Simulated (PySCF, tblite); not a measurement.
# CH₃S−: protonation

Wanted: protonation for CH₃S− (`C[S-]`).

Computed with tblite 0.8.0 and PySCF 2.14.0 and routines of our own; the level stands in each step. Atoms count from 0.

### 1 The system as given

5 atoms, charge -1, multiplicity 1; geometry from: start built from the parent or by distance geometry.

### 2 Optimising the geometry with GFN2-xTB

Job settings and geometry (Å):

```
{"job": {"kind": "relax", "xc": "GFN2-xTB", "basis": "xTB"}, "charge": -1, "multiplicity": 1}
C     -0.105500    -0.004500    -0.006100
S      1.635600     0.084400     0.000100
H     -0.406300    -0.678500    -0.834500
H     -0.531600    -0.405700     0.919500
H     -0.575000     1.009900    -0.113400
```

On the command line:

```console
$ OMP_NUM_THREADS=1 python redox_run.py task.json out
```

This one command runs all jobs of the session in turn.

The program printed:

```text
step      E/eV     max force
  0    -193.21909    1.312
  1    -193.26162    0.582
  2    -193.27580    0.320
  3    -193.28079    0.282
  4    -193.28606    0.222
  5    -193.28800    0.166
  6    -193.28886    0.078
  7    -193.28918    0.068
  8    -193.28941    0.050
  9    -193.28954    0.034
 10    -193.28961    0.019
 11    -193.28963    0.009
```

Relaxation path:

| step | energy from step 0 (eV) | largest force (eV/Å) |
| --- | --- | --- |
| 0 | 0.0000 | 1.3119 |
| 1 | -0.0425 | 0.5824 |
| 2 | -0.0567 | 0.3200 |
| 3 | -0.0617 | 0.2820 |
| 4 | -0.0670 | 0.2216 |
| 5 | -0.0689 | 0.1661 |
| 6 | -0.0698 | 0.0779 |
| 7 | -0.0701 | 0.0685 |
| 8 | -0.0703 | 0.0496 |
| 9 | -0.0704 | 0.0342 |
| 10 | -0.0705 | 0.0194 |
| 11 | -0.0705 | 0.0091 |

Close pairs (by a distance rule), those that changed most:

| bond | before (Å) | after (Å) | change (Å) |
| --- | --- | --- | --- |
| C0–S1 | 1.743 | 1.805 | +0.062 |
| C0–H4 | 1.123 | 1.096 | -0.027 |
| C0–H2 | 1.110 | 1.096 | -0.013 |
| C0–H3 | 1.095 | 1.096 | +0.001 |

The end geometry stands in the next job.

### 3 Harmonic vibrations with GFN2-xTB

Job settings and geometry (Å):

```
{"job": {"kind": "ir", "xc": "GFN2-xTB", "basis": "xTB"}, "charge": -1, "multiplicity": 1}
C     -0.126962    -0.006518    -0.009603
S      1.674534     0.098696     0.028828
H     -0.456476    -0.650041    -0.833846
H     -0.507343    -0.424511     0.929941
H     -0.566508     0.988078    -0.149690
```

The program printed:

```text
mode    cm-1     km/mol
  1     717.9      6.11
  2     928.2      0.18
  3     928.3      0.18
  4    1329.6     86.66
  5    1501.5      2.85
  6    1501.7      2.85
  7    2858.9    102.05
  8    2859.2    101.87
  9    2898.3     94.31
ZPE 92.851  H(298)-E 103.351  G(298)-E 33.643 kJ/mol  S 233.80 J/(mol K)
```

The strongest bands and the atoms that carry them (share of the mass-weighted mode):

| cm⁻¹ | km/mol | atoms |
| --- | --- | --- |
| 718 | 6.1 | C0 61 %, S1 32 % |
| 928 | 0.2 | H2 45 %, H4 34 %, C0 14 % |
| 1330 | 86.7 | H3 29 %, H2 29 %, H4 29 %, C0 12 % |
| 1502 | 2.9 | H3 52 %, H4 24 %, H2 17 % |
| 1502 | 2.9 | H2 45 %, H4 39 % |
| 2859 | 102.0 | H3 53 %, H2 36 % |
| 2859 | 101.9 | H4 59 %, H2 25 % |
| 2898 | 94.3 | H4 33 %, H2 33 %, H3 32 % |

### 4 Geometry optimisation at PBE0-D3(BJ)/ma-def2-SVP

Job settings and geometry (Å):

```
{"job": {"xc": "PBE0", "basis": "ma-def2-SVP", "d3": "d3bj", "grid": 1, "kind": "geom"}, "charge": -1, "multiplicity": 1}
C     -0.126962    -0.006518    -0.009603
S      1.674534     0.098696     0.028828
H     -0.456476    -0.650041    -0.833846
H     -0.507343    -0.424511     0.929941
H     -0.566508     0.988078    -0.149690
```

The program printed:

```text
step   0  E = -437.78327285  max force = 0.012839
step   1  E = -437.78409153  max force = 0.000570
step   2  E = -437.78409645  max force = 0.000121
optimisation converged
```

Run time: 2.3 s. Hardware: 1 thread of Intel Xeon at 2.60GHz, shared host.

Along the way:

| step | energy from step 0 (eV) | largest force component (eV/Å) |
| --- | --- | --- |
| 0 | 0.0000 | 0.6602 |
| 1 | -0.0223 | 0.0293 |
| 2 | -0.0224 | 0.0062 |

Close pairs (by a distance rule), those that changed most:

| bond | before (Å) | after (Å) | change (Å) |
| --- | --- | --- | --- |
| C0–S1 | 1.805 | 1.826 | +0.021 |
| C0–H4 | 1.096 | 1.107 | +0.011 |
| C0–H2 | 1.096 | 1.107 | +0.011 |
| C0–H3 | 1.096 | 1.107 | +0.011 |

The final coordinates are the input of the step that follows.

| at the end point | value |
| --- | --- |
| point group (found at 0.08 Å tolerance) | C3v |
| rotational constants (GHz, main isotopes) | 159.0, 12.853, 12.853 |

### 5 Harmonic vibrations (CH₃S−): PBE0-D3(BJ)/ma-def2-SVP

Job settings and geometry (Å):

```
{"job": {"xc": "PBE0", "basis": "ma-def2-SVP", "d3": "d3bj", "grid": 2, "kind": "hessian"}, "charge": -1, "multiplicity": 1}
C     -0.110494    -0.006245    -0.009692
S      1.712120     0.103338     0.031410
H     -0.472466    -0.651423    -0.833640
H     -0.525671    -0.426250     0.926994
H     -0.586084     0.983772    -0.150661
```

The program printed:

```text
coarse grid: 4576 points
cycle   1  E = -437.6731464079  dE = -1.044e-01  |g| = 3.999e-01  |ddm| = 2.041e+00
cycle   2  E = -437.6449757438  dE =  2.817e-02  |g| = 5.282e-01  |ddm| = 1.833e+00
cycle   3  E = -437.7429874807  dE = -9.801e-02  |g| = 1.964e-02  |ddm| = 9.454e-01
cycle   4  E = -437.7430873654  dE = -9.988e-05  |g| = 8.294e-03  |ddm| = 5.176e-02
cycle   5  E = -437.7431086990  dE = -2.133e-05  |g| = 1.041e-03  |ddm| = 1.605e-02
cycle   6  E = -437.7431088618  dE = -1.629e-07  |g| = 8.869e-04  |ddm| = 2.960e-03
final grid: 39072 points
cycle   7  E = -437.7841061856  dE = -5.501e-06  |g| = 4.398e-03  |ddm| = 1.675e-02
cycle   8  E = -437.7841026485  dE =  3.537e-06  |g| = 5.612e-03  |ddm| = 1.057e-02
cycle   9  E = -437.7841114176  dE = -8.769e-06  |g| = 3.658e-04  |ddm| = 6.462e-03
cycle  10  E = -437.7841114606  dE = -4.299e-08  |g| = 7.060e-05  |ddm| = 6.121e-04
cycle  11  E = -437.7841114621  dE = -1.504e-09  |g| = 1.972e-05  |ddm| = 1.474e-04
cycle  12  E = -437.7841114623  dE = -1.373e-10  |g| = 2.894e-06  |ddm| = 4.542e-05
cycle  13  E = -437.7841114623  dE = -4.093e-12  |g| = 2.622e-07  |ddm| = 7.680e-06
converged SCF energy = -437.7841114623

mode    cm-1
  1     722.1
  2     927.2
  3     927.2
  4    1303.9
  5    1445.2
  6    1445.2
  7    2965.0
  8    3030.5
  9    3030.6
ZPE 94.487  H(298)-E 104.993  G(298)-E 35.208 kJ/mol  S 234.06 J/(mol K)
```

Run time: 13 s. Hardware: 1 thread of Intel Xeon at 2.60GHz, shared host.

Zero-point energy 94.49 kJ/mol (xTB gave 92.85).

### 6 Single point (CH3S−): PBE0-D3(BJ)/ma-def2-TZVP

Geometry: PBE0-D3(BJ)/ma-def2-SVP.

Job settings and geometry (Å):

```
{"job": {"kind": "sp", "xc": "PBE0", "basis": "ma-def2-TZVP", "d3": "d3bj", "grid": 2}, "charge": -1, "multiplicity": 1}
C     -0.110494    -0.006245    -0.009692
S      1.712120     0.103338     0.031410
H     -0.472466    -0.651423    -0.833640
H     -0.525671    -0.426250     0.926994
H     -0.586084     0.983772    -0.150661
```

The program printed:

```text
coarse grid: 4576 points
cycle   1  E = -437.8816281027  dE = -8.685e-02  |g| = 4.275e-01  |ddm| = 1.442e+00
cycle   2  E = -437.8008685027  dE =  8.076e-02  |g| = 6.828e-01  |ddm| = 1.915e+00
cycle   3  E = -437.9607198145  dE = -1.599e-01  |g| = 3.496e-02  |ddm| = 1.166e+00
cycle   4  E = -437.9609346009  dE = -2.148e-04  |g| = 1.349e-02  |ddm| = 5.045e-02
cycle   5  E = -437.9609799676  dE = -4.537e-05  |g| = 1.997e-03  |ddm| = 1.503e-02
cycle   6  E = -437.9609806971  dE = -7.295e-07  |g| = 1.073e-03  |ddm| = 2.993e-03
final grid: 39072 points
cycle   7  E = -437.9595125628  dE = -8.044e-06  |g| = 8.283e-03  |ddm| = 2.348e-02
cycle   8  E = -437.9594977834  dE =  1.478e-05  |g| = 1.094e-02  |ddm| = 1.417e-02
cycle   9  E = -437.9595274594  dE = -2.968e-05  |g| = 7.085e-04  |ddm| = 9.107e-03
cycle  10  E = -437.9595275955  dE = -1.361e-07  |g| = 1.426e-04  |ddm| = 7.057e-04
cycle  11  E = -437.9595276013  dE = -5.781e-09  |g| = 4.440e-05  |ddm| = 2.335e-04
converged SCF energy = -437.9595276013
```

Run time: 1.2 s. Hardware: 1 thread of Intel Xeon at 2.60GHz, shared host.

### 7 Geometry optimisation with GFN2-xTB

This step treats CH₄S, `CS`.

Job settings and geometry (Å):

```
{"job": {"kind": "relax", "xc": "GFN2-xTB", "basis": "xTB"}, "charge": 0, "multiplicity": 1}
C     -0.094300    -0.012400    -0.015000
S      1.701400     0.112000     0.008400
H     -0.455000    -0.659000    -0.830400
H     -0.528200    -0.411600     0.906400
H     -0.589300     0.979900    -0.139300
H      3.074200     0.237200     0.048500
```

The program printed:

```text
step      E/eV     max force
  0    -198.31667    3.591
  1    -198.71189    4.451
  2    -199.46537    5.685
  3    -199.86736    4.081
  4    -200.22240    3.187
  5    -200.45266    2.905
  6    -200.98762    2.345
  7    -201.09274    2.028
  8    -201.31754    1.548
  9    -201.37908    1.360
 10    -201.51825    0.900
 11    -201.59477    1.343
 12    -201.63547    0.841
 13    -201.66076    0.444
 14    -201.67117    0.483
 15    -201.67792    0.327
 16    -201.68220    0.144
 17    -201.68352    0.081
 18    -201.68378    0.070
 19    -201.68421    0.059
 20    -201.68443    0.040
 21    -201.68452    0.019
 22    -201.68454    0.020
 23    -201.68458    0.025
 24    -201.68466    0.045
 25    -201.68484    0.068
 26    -201.68514    0.076
 27    -201.68548    0.070
 28    -201.68575    0.039
 29    -201.68584    0.031
 30    -201.68589    0.026
 31    -201.68594    0.018
 32    -201.68596    0.008
```

Step by step:

| step | energy from step 0 (eV) | largest force (eV/Å) |
| --- | --- | --- |
| 0 | 0.0000 | 3.5910 |
| 1 | -0.3952 | 4.4513 |
| 2 | -1.1487 | 5.6846 |
| 3 | -1.5507 | 4.0808 |
| 4 | -1.9057 | 3.1866 |
| 5 | -2.1360 | 2.9045 |
| 6 | -2.6710 | 2.3455 |
| 7 | -2.7761 | 2.0282 |
| 8 | -3.0009 | 1.5485 |
| 9 | -3.0624 | 1.3602 |
| 10 | -3.2016 | 0.8996 |
| 11 | -3.2781 | 1.3432 |
| 12 | -3.3188 | 0.8411 |
| 13 | -3.3441 | 0.4438 |
| 14 | -3.3545 | 0.4835 |
| 15 | -3.3613 | 0.3270 |
| 16 | -3.3655 | 0.1437 |
| 17 | -3.3668 | 0.0805 |
| 18 | -3.3671 | 0.0701 |
| 19 | -3.3675 | 0.0589 |
| 20 | -3.3678 | 0.0403 |
| 21 | -3.3679 | 0.0189 |
| 22 | -3.3679 | 0.0199 |
| 23 | -3.3679 | 0.0247 |
| 24 | -3.3680 | 0.0451 |
| 25 | -3.3682 | 0.0675 |
| 26 | -3.3685 | 0.0758 |
| 27 | -3.3688 | 0.0698 |
| 28 | -3.3691 | 0.0388 |
| 29 | -3.3692 | 0.0305 |
| 30 | -3.3692 | 0.0264 |
| 31 | -3.3693 | 0.0176 |
| 32 | -3.3693 | 0.0079 |

Close pairs (by a distance rule), those that changed most:

| bond | before (Å) | after (Å) | change (Å) |
| --- | --- | --- | --- |
| S1–H5 | 1.379 | 1.331 | -0.048 |
| C0–H4 | 1.116 | 1.085 | -0.030 |
| C0–S1 | 1.800 | 1.821 | +0.021 |
| C0–H2 | 1.101 | 1.085 | -0.016 |
| C0–H3 | 1.094 | 1.086 | -0.008 |

The next job starts from the end point, and lists it.

### 8 Harmonic vibrations with GFN2-xTB

Job settings and geometry (Å):

```
{"job": {"kind": "ir", "xc": "GFN2-xTB", "basis": "xTB"}, "charge": 0, "multiplicity": 1}
C      0.018987    -0.017939    -0.049763
S      1.764800    -0.302784    -0.484269
H     -0.568898    -0.613688    -0.740519
H     -0.163271    -0.344086     0.969598
H     -0.220186     1.033921    -0.169992
H      2.277415     0.490698     0.453491
```

The program printed:

```text
mode    cm-1     km/mol
  1     231.4     29.87
  2     724.8      2.68
  3     780.1      9.36
  4     949.4      0.42
  5    1030.1     16.59
  6    1321.2      3.93
  7    1449.4      4.81
  8    1453.8      6.16
  9    2438.0    139.90
 10    3033.4      4.50
 11    3040.0      8.98
 12    3062.9      4.19
ZPE 116.724  H(298)-E 128.741  G(298)-E 53.040 kJ/mol  S 253.90 J/(mol K)
```

Which atoms move in the most intense modes:

| cm⁻¹ | km/mol | atoms |
| --- | --- | --- |
| 231 | 29.9 | H5 63 %, H2 12 %, H4 11 %, H3 11 % |
| 780 | 9.4 | H5 60 %, H2 11 %, C0 11 % |
| 1030 | 16.6 | H2 29 %, H5 27 %, C0 15 %, H3 12 % |
| 1449 | 4.8 | H4 43 %, H3 41 %, H2 10 % |
| 1454 | 6.2 | H2 53 %, H3 22 %, H4 19 % |
| 2438 | 139.9 | H5 97 % |
| 3033 | 4.5 | H3 66 %, H4 27 % |
| 3040 | 9.0 | H4 65 %, H3 26 % |

### 9 Relaxing the molecule at PBE0-D3(BJ)/ma-def2-SVP

This step treats CH4S, `CS`.

The job, as its differences from that of step 8:

```diff
@@ -1,2 +1,2 @@
-{"job": {"kind": "ir", "xc": "GFN2-xTB", "basis": "xTB"}, "charge": 0, "multiplicity": 1}
+{"job": {"xc": "PBE0", "basis": "ma-def2-SVP", "d3": "d3bj", "grid": 1, "kind": "geom"}, "charge": 0, "multiplicity": 1}
 C      0.018987    -0.017939    -0.049763
```

The program printed:

```text
step   0  E = -438.35880027  max force = 0.014686
step   1  E = -438.35951578  max force = 0.002141
step   2  E = -438.35953925  max force = 0.000219
step   3  E = -438.35953964  max force = 0.000053
optimisation converged
```

It took 3 s on 1 thread of Intel Xeon at 2.60GHz, shared host.

Along the way:

| step | energy from step 0 (eV) | largest force component (eV/Å) |
| --- | --- | --- |
| 0 | 0.0000 | 0.7552 |
| 1 | -0.0195 | 0.1101 |
| 2 | -0.0201 | 0.0113 |
| 3 | -0.0201 | 0.0027 |

Distances of close pairs at the start and the end, largest changes first:

| bond | before (Å) | after (Å) | change (Å) |
| --- | --- | --- | --- |
| S1–H5 | 1.331 | 1.350 | +0.019 |
| C0–H2 | 1.085 | 1.098 | +0.013 |
| C0–H4 | 1.085 | 1.098 | +0.013 |
| C0–H3 | 1.086 | 1.098 | +0.013 |
| C0–S1 | 1.821 | 1.813 | -0.008 |

The next job starts from the end point, and lists it.

| at the end point | value |
| --- | --- |
| point group (found at 0.08 Å tolerance) | Cs |
| rotational constants (GHz, main isotopes) | 101.9, 12.942, 12.405 |
| dipole moment (D) | 1.77 |

### 10 Harmonic vibrations (CH4S): PBE0-D3(BJ)/ma-def2-SVP

Job settings and geometry (Å):

```
{"job": {"xc": "PBE0", "basis": "ma-def2-SVP", "d3": "d3bj", "grid": 2, "kind": "hessian"}, "charge": 0, "multiplicity": 1}
C      0.031136    -0.013450    -0.052135
S      1.768684    -0.314136    -0.474055
H     -0.563414    -0.613470    -0.754000
H     -0.201781    -0.342610     0.969547
H     -0.242058     1.042642    -0.180193
H      2.314602     0.484241     0.467548
```

The program printed:

```text
coarse grid: 5192 points
cycle   1  E = -438.3084197285  dE = -5.308e-02  |g| = 1.702e-01  |ddm| = 2.175e+00
cycle   2  E = -438.3116547237  dE = -3.235e-03  |g| = 1.533e-01  |ddm| = 4.493e-01
cycle   3  E = -438.3184529741  dE = -6.798e-03  |g| = 2.119e-02  |ddm| = 1.904e-01
cycle   4  E = -438.3185572302  dE = -1.043e-04  |g| = 9.474e-03  |ddm| = 3.342e-02
cycle   5  E = -438.3185821179  dE = -2.489e-05  |g| = 2.072e-03  |ddm| = 1.283e-02
cycle   6  E = -438.3185832838  dE = -1.166e-06  |g| = 2.031e-04  |ddm| = 2.665e-03
final grid: 44448 points
cycle   7  E = -438.3595398835  dE = -6.191e-06  |g| = 5.534e-03  |ddm| = 1.744e-02
cycle   8  E = -438.3595355229  dE =  4.361e-06  |g| = 6.798e-03  |ddm| = 1.175e-02
cycle   9  E = -438.3595479339  dE = -1.241e-05  |g| = 3.666e-04  |ddm| = 6.650e-03
cycle  10  E = -438.3595479736  dE = -3.965e-08  |g| = 5.291e-05  |ddm| = 4.908e-04
cycle  11  E = -438.3595479744  dE = -8.249e-10  |g| = 1.361e-05  |ddm| = 9.123e-05
cycle  12  E = -438.3595479744  dE = -6.020e-11  |g| = 2.240e-06  |ddm| = 2.169e-05
converged SCF energy = -438.3595479744

mode    cm-1
  1     251.6
  2     731.9
  3     802.2
  4     966.9
  5    1092.5
  6    1343.4
  7    1445.9
  8    1459.2
  9    2717.7
 10    3073.1
 11    3185.8
 12    3192.6
ZPE 121.199  H(298)-E 133.088  G(298)-E 57.625 kJ/mol  S 253.10 J/(mol K)
```

Wall time 17 s (1 thread of Intel Xeon at 2.60GHz, shared host); peak memory 0.76 GiB.

Zero-point energy 121.20 kJ/mol (xTB gave 116.72).

### 11 Single point (CH₄S): PBE0-D3(BJ)/ma-def2-TZVP

Geometry: PBE0-D3(BJ)/ma-def2-SVP.

Job settings and geometry (Å):

```
{"job": {"kind": "sp", "xc": "PBE0", "basis": "ma-def2-TZVP", "d3": "d3bj", "grid": 2}, "charge": 0, "multiplicity": 1}
C      0.031136    -0.013450    -0.052135
S      1.768684    -0.314136    -0.474055
H     -0.563414    -0.613470    -0.754000
H     -0.201781    -0.342610     0.969547
H     -0.242058     1.042642    -0.180193
H      2.314602     0.484241     0.467548
```

The program printed:

```text
coarse grid: 5192 points
cycle   1  E = -438.5278993655  dE = -4.860e-02  |g| = 2.009e-01  |ddm| = 1.542e+00
cycle   2  E = -438.5304784563  dE = -2.579e-03  |g| = 1.898e-01  |ddm| = 4.011e-01
cycle   3  E = -438.5402153356  dE = -9.737e-03  |g| = 2.953e-02  |ddm| = 1.734e-01
cycle   4  E = -438.5403839525  dE = -1.686e-04  |g| = 1.308e-02  |ddm| = 3.008e-02
cycle   5  E = -438.5404278112  dE = -4.386e-05  |g| = 2.606e-03  |ddm| = 1.231e-02
cycle   6  E = -438.5404291586  dE = -1.347e-06  |g| = 6.609e-04  |ddm| = 2.247e-03
final grid: 44448 points
cycle   7  E = -438.5388428420  dE = -1.488e-05  |g| = 6.476e-03  |ddm| = 2.075e-02
cycle   8  E = -438.5388377977  dE =  5.044e-06  |g| = 7.507e-03  |ddm| = 8.620e-03
cycle   9  E = -438.5388508825  dE = -1.308e-05  |g| = 6.859e-04  |ddm| = 5.206e-03
cycle  10  E = -438.5388510006  dE = -1.181e-07  |g| = 1.072e-04  |ddm| = 5.051e-04
cycle  11  E = -438.5388510036  dE = -3.027e-09  |g| = 2.824e-05  |ddm| = 1.242e-04
converged SCF energy = -438.5388510036
```

Run time: 1.2 s. Hardware: 1 thread of Intel Xeon at 2.60GHz, shared host.

### 12 Protonation: PBE0-D3(BJ)/ma-def2-TZVP

This step combines the energies above: geometries from PBE0-D3(BJ)/ma-def2-SVP, zero-point and thermal terms from PBE0-D3(BJ)/ma-def2-SVP.

Job settings and geometry (Å):

```
{"job": {"kind": "pa", "geom": {"xc": "PBE0", "basis": "ma-def2-SVP", "d3": "d3bj", "grid": 1}, "hess": 1, "level": {"xc": "PBE0", "basis": "ma-def2-TZVP", "d3": "d3bj"}}, "charge": -1, "multiplicity": 1}
C     -0.110494    -0.006245    -0.009692
S      1.712120     0.103338     0.031410
H     -0.472466    -0.651423    -0.833640
H     -0.525671    -0.426250     0.926994
H     -0.586084     0.983772    -0.150661
```

Output (the driver's rows laid out field by field):

```text
protonation site by site, PBE0-D3(BJ)/ma-def2-TZVP // PBE0-D3(BJ)/ma-def2-SVP

row 1
  formula                 CH4S
  charge                  0
  multiplicity            1
  smiles                  CS
  kept                    yes
  pieces                  1
  point_group             Cs
  atom                    1
  element                 S
  electronic              1521.01
  enthalpy                1499.12
  free_energy             1472.31
  share_gas               1.0
```

It took 38 s on 1 thread of Intel Xeon at 2.60GHz, shared host.

Energy given off on adding a proton (kJ/mol, gas phase, 298 K for the thermal columns):

| site | product | electronic | enthalpy | free energy |
| --- | --- | --- | --- | --- |
| S1 | CS | 1521.0 | 1499.1 | 1472.3 |

### 13 Single point (CH₃S−): wavefunction

Geometry: PBE0-D3(BJ)/ma-def2-SVP.

Job settings and geometry (Å):

```
{"job": {"kind": "sp", "xc": "CCSD(T)", "basis": "ma-def2-TZVP", "grid": 2}, "charge": -1, "multiplicity": 1}
C     -0.110494    -0.006245    -0.009692
S      1.712120     0.103338     0.031410
H     -0.472466    -0.651423    -0.833640
H     -0.525671    -0.426250     0.926994
H     -0.586084     0.983772    -0.150661
```

With the program's defaults for keys left out, this is: wavefunction single point, frozen core, gas phase.

The program printed:

```text
final grid: 39072 points
cycle   1  E = -437.1028224754  dE = -1.117e-01  |g| = 3.965e-01  |ddm| = 1.412e+00
cycle   2  E = -437.1561136341  dE = -5.329e-02  |g| = 2.140e-01  |ddm| = 8.481e-01
cycle   3  E = -437.1674581404  dE = -1.134e-02  |g| = 3.168e-02  |ddm| = 2.250e-01
cycle   4  E = -437.1680436601  dE = -5.855e-04  |g| = 1.108e-02  |ddm| = 6.103e-02
cycle   5  E = -437.1681291009  dE = -8.544e-05  |g| = 4.174e-03  |ddm| = 2.520e-02
cycle   6  E = -437.1681406438  dE = -1.154e-05  |g| = 1.569e-03  |ddm| = 9.272e-03
cycle   7  E = -437.1681425937  dE = -1.950e-06  |g| = 2.853e-04  |ddm| = 5.070e-03
cycle   8  E = -437.1681426781  dE = -8.444e-08  |g| = 5.260e-05  |ddm| = 1.295e-03
cycle   9  E = -437.1681426809  dE = -2.720e-09  |g| = 1.384e-05  |ddm| = 1.576e-04
converged SCF energy = -437.1681426809
E(HF, exact integrals) = -437.1681708046
E(MP2) = -437.5254892699
E(CCSD) = -437.5557470591
E(CCSD(T)) = -437.5721855497
T1 diagnostic = 0.0095
```

Run time: 9.9 s. Hardware: 1 thread of Intel Xeon at 2.60GHz, shared host.

### 14 Single point (CH4S): wavefunction

Geometry: PBE0-D3(BJ)/ma-def2-SVP.

Job settings and geometry (Å):

```
{"job": {"kind": "sp", "xc": "CCSD(T)", "basis": "ma-def2-TZVP", "grid": 2}, "charge": 0, "multiplicity": 1}
C      0.031136    -0.013450    -0.052135
S      1.768684    -0.314136    -0.474055
H     -0.563414    -0.613470    -0.754000
H     -0.201781    -0.342610     0.969547
H     -0.242058     1.042642    -0.180193
H      2.314602     0.484241     0.467548
```

Method: wavefunction single point, frozen core, gas phase.

The program printed:

```text
final grid: 44448 points
cycle   1  E = -437.7195341967  dE = -7.146e-03  |g| = 2.785e-01  |ddm| = 1.506e+00
cycle   2  E = -437.7457933104  dE = -2.626e-02  |g| = 1.245e-01  |ddm| = 2.977e-01
cycle   3  E = -437.7498742291  dE = -4.081e-03  |g| = 3.289e-02  |ddm| = 9.075e-02
cycle   4  E = -437.7504565917  dE = -5.824e-04  |g| = 8.194e-03  |ddm| = 4.281e-02
cycle   5  E = -437.7504976401  dE = -4.105e-05  |g| = 2.539e-03  |ddm| = 1.228e-02
cycle   6  E = -437.7505025690  dE = -4.929e-06  |g| = 7.188e-04  |ddm| = 4.754e-03
cycle   7  E = -437.7505029315  dE = -3.625e-07  |g| = 1.864e-04  |ddm| = 1.277e-03
cycle   8  E = -437.7505029570  dE = -2.550e-08  |g| = 4.312e-05  |ddm| = 3.654e-04
cycle   9  E = -437.7505029584  dE = -1.444e-09  |g| = 1.168e-05  |ddm| = 8.813e-05
converged SCF energy = -437.7505029584
E(HF, exact integrals) = -437.7505387395
E(MP2) = -438.1000123072
E(CCSD) = -438.1362338908
E(CCSD(T)) = -438.1511700656
T1 diagnostic = 0.0094
```

Run time: 13 s. Hardware: 1 thread of Intel Xeon at 2.60GHz, shared host; peak memory 0.73 GiB.

(Continued in part 2 of 2.)
